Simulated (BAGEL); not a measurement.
# UHF/STO-3G (density fitting with qzvpp-jkfit) run of NH (imidogen)

What is the vertical electron affinity of NH (imidogen) at UHF/STO-3G (density fitting with qzvpp-jkfit)? 

The calculation is run with BAGEL 1.2.2.

6 further runs of the same task are left out: 6 set aside as unsound or not needed.

### Step 1. The structure to begin with

NH has 2 atoms, charge 0, and is taken as a triplet. SMILES: `[NH]`. The bond length is the measured one.

Bond lengths: N1–H2 1.036 Å.

### Step 2. The energy at UHF/STO-3G (density fitting with qzvpp-jkfit)

The input, input.json:

```json
{ "bagel": [

{
  "title": "molecule",
  "basis": "sto-3g",
  "df_basis": "qzvpp-jkfit",
  "angstrom": true,
  "geometry": [
    { "atom": "N", "xyz": [    0.000000,    0.000000,    0.000000 ] },
    { "atom": "H", "xyz": [    0.000000,    0.000000,    1.036210 ] }
  ]
},
{
  "title": "uhf",
  "nopen": 2
},
{
  "title": "print",
  "file": "orbitals.molden",
  "orbitals": true
}

]}
```

Command:

```sh
$ BAGEL_NUM_THREADS=1 BAGEL input.json > input.out
```

Log:

```text
* using 1 threads per process

  ===============================================================
  ===============================================================

  *** Geometry ***

  { "atom" : "N", "xyz" : [      0.000000,      0.000000,      0.000000 ] },
  { "atom" : "H", "xyz" : [      0.000000,      0.000000,      1.958153 ] },

  Number of auxiliary basis functions:       95

  Since a DF basis is specified, we compute 2- and 3-index integrals:
    o Being stored without compression. Storage requirement is 0.000 GB

  Number of basis functions:        6
  Number of electrons      :        8

    * METHOD: MOLECULE                             0.01

  *** Open-shell HF ***

  === Nuclear Repulsion ===
     3.5747970727

      * DIIS with orbital gradients will be used.

  === UHF iteration (sto-3g) ===
      0        -54.25544245          0.02558243           0.00
      1        -54.26090867          0.00253570           0.00
      2        -54.26166152          0.00026983           0.00
      3        -54.26189304          0.00014012           0.00
      4        -54.26196163          0.00010701           0.00
      5        -54.26201201          0.00005147           0.00
      6        -54.26197820          0.00016086           0.00
      7        -54.26202148          0.00000215           0.00
      8        -54.26202155          0.00000038           0.00
      9        -54.26202155          0.00000008           0.00
     10        -54.26202155          0.00000000           0.00
    * SCF iteration converged.

    * S^2 (UHF) is 2.0118

    * Permanent dipole moment:
           (   -0.000000,    -0.000000,    -0.518397) a.u.

    * METHOD: UHF                                  0.02

    * METHOD: PRINT                                0.00

  ===============================================================
```

Wall time 0.18 s (1 thread of Arm Neoverse V2, shared host).

### Step 3. The doublet anion, same level

input.json: that of step 2 with these lines changed.

```diff
@@ -14,3 +14,4 @@
   "title": "uhf",
-  "nopen": 2
+  "charge": -1,
+  "nopen": 1
 },
```

Command:

```sh
$ BAGEL_NUM_THREADS=1 BAGEL input.json > input.out
```

Log:

```text
* using 1 threads per process

  ===============================================================
  ===============================================================

  *** Geometry ***

  { "atom" : "N", "xyz" : [      0.000000,      0.000000,      0.000000 ] },
  { "atom" : "H", "xyz" : [      0.000000,      0.000000,      1.958153 ] },

  Number of auxiliary basis functions:       95

  Since a DF basis is specified, we compute 2- and 3-index integrals:
    o Being stored without compression. Storage requirement is 0.000 GB

  Number of basis functions:        6
  Number of electrons      :        8

    * METHOD: MOLECULE                             0.01

  *** Open-shell HF ***

  === Nuclear Repulsion ===
     3.5747970727

      * DIIS with orbital gradients will be used.

  === UHF iteration (sto-3g) ===
      0        -53.90085854          0.12765188           0.00
      1        -53.95524241          0.01334440           0.00
      2        -53.95599810          0.00144479           0.00
      3        -53.95604986          0.00008132           0.00
      4        -53.95606231          0.00001850           0.00
      5        -53.95606611          0.00001078           0.00
      6        -53.95606731          0.00000184           0.00
      7        -53.95606738          0.00000103           0.00
      8        -53.95606742          0.00000007           0.00
      9        -53.95606742          0.00000000           0.00
    * SCF iteration converged.

    * S^2 (UHF) is 0.7525

    * Permanent dipole moment:
           (    0.000000,    -0.000000,    -0.249201) a.u.

    * METHOD: UHF                                  0.02

    * METHOD: PRINT                                0.00

  ===============================================================
```

Wall time 0.18 s (1 thread of Arm Neoverse V2, shared host).

### Step 4. What came out

At UHF/STO-3G (density fitting with qzvpp-jkfit):

| quantity | value |
| --- | --- |
| triplet NH: total energy | -54.26202 Eh |
| triplet NH: dipole moment | 1.32 D |
| triplet NH: ⟨S²⟩ | 2.012 |
| doublet anion: total energy | -53.95607 Eh |
| doublet anion: ⟨S²⟩ | 0.752 |
| vertical electron affinity (to the doublet anion) | -8.325 eV |

The anion lies 8.33 eV (192 kcal/mol) above the neutral: the electron isn't bound at this level, and such a value depends on the basis. Without diffuse functions anions come out too high. Hartree–Fock misses the correlation that binds many anions. In a minimal basis such a difference can be off by several eV, whatever the method.
